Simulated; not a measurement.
Two isomers of C4H7NO: A = `C=COC(=C)N`, B = `CN(C)C#CO`.

Program: an electronic-structure code. Geometries: PBE0-D4/def2-TZVP. ΔE: electronic, gas phase. CBS: MP2 limit from def2 TZ/QZ plus the TZ coupled-cluster correction, frozen cores. DFT in def2-TZVPP. B3LYP here is the variant with VWN-RPA as its local correlation; programs differ in this. Each species was taken in one conformer, which may not be the lowest.

Question: Which isomer does CCSD(T)/CBS put lower? Give the gap. (Best estimate.)

Answer: the program gave: A, by 35.3 kcal/mol.

Question: Give E(B) − E(A) in kcal/mol with PBE-D4, CCSD/def2-TZVPP, B2PLYP, B3LYP-D4, ωB97M-V, B3LYP, PBE0-D4. (An estimate is asked.)

Answer: the program gave: PBE-D4 35.1, CCSD/def2-TZVPP 34.6, B2PLYP 34.4, B3LYP-D4 35.8, ωB97M-V 35.8, B3LYP 35.3, PBE0-D4 34.9. None reverses the order clearly.

Largest T1 diagnostic: 0.013.

Wall times of runs on species here: CCSD(T)/def2-TZVPP single point (2 runs), 3.1 to 6.2 min each. They ran on 4 threads of Arm Neoverse V1 or Intel Xeon Platinum 8488C. Shared hosts; development build.
